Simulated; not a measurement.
The structure below was handed to an optimiser as a first guess. [H3Si]+ (intended: bonds Si1–H2, Si1–H3, Si1–H4), every atom displaced at random, sigma 0.40 A.

```xyz
4

Si     0.1250     0.0652     0.4541
H     -0.5133     1.3775    -0.1390
H      1.8810     0.0098     0.1010
H     -1.4926    -1.4525    -0.4161
```
Charge +1, spin multiplicity 1.

Level of theory: Hartree-Fock/def2-TZVP, restricted as run.

After 7 energy evaluations the energy has fallen by 459.9 kJ/mol and the intended bonds are there. Against the start: Newly counted as bonds: Si1–H3 (1.79 → 1.46 Å), Si1–H4 (2.38 → 1.46 Å). The end point (D3h): minimum.

Final geometry:
Bond lengths (Å): Si1–H2 1.455, Si1–H3 1.455, Si1–H4 1.455; angles (°): H2–Si1–H3 120.0, H2–Si1–H4 120.0, H3–Si1–H4 120.0.

Bonds are judged by distance (1.2 times the sum of covalent radii, 1.32 for bridging hydrogen, 1.5 where pieces are held stiffly; atoms across a flat four-ring of two O, N, S or halogen bridges, and doubly bridged s-block atoms, are not joined).
